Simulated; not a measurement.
1T (CdI2-type) TiSe₂ (undistorted form, which takes a superstructure on cooling) was calculated with r²SCAN-D4 (plane waves, PAW).

Numerical settings: plane-wave cutoff 560 eV, 18×18×10 k mesh (along the axes of the cell as run), Fermi–Dirac smearing 0.05 eV, no spin polarisation, scalar-relativistic PAW data made under PBE.

Cell (relaxed at this level):

Space group P-3m1 (No. 164); a = 3.548 Å, b = 3.548 Å, c = 6.142 Å, α = 90.00°, β = 90.00°, γ = 120.00°

```
atom  site  symmetry       x       y       z
----  ----  --------  ------  ------  ------
Ti      1a      -3m.  0.0000  0.0000  0.0000
Se      2d       3m.  0.3333  0.6667  0.2473
```

### Question
What does this level give for the bulk modulus?

### Answer

- bulk modulus = 26.1 GPa

The run finds no gap.

Note: the bulk modulus comes from volumes at which shape and atoms were relaxed.

Cost on a shared machine: about 30 core-minutes (a rough figure).

The program is an electronic-structure code.
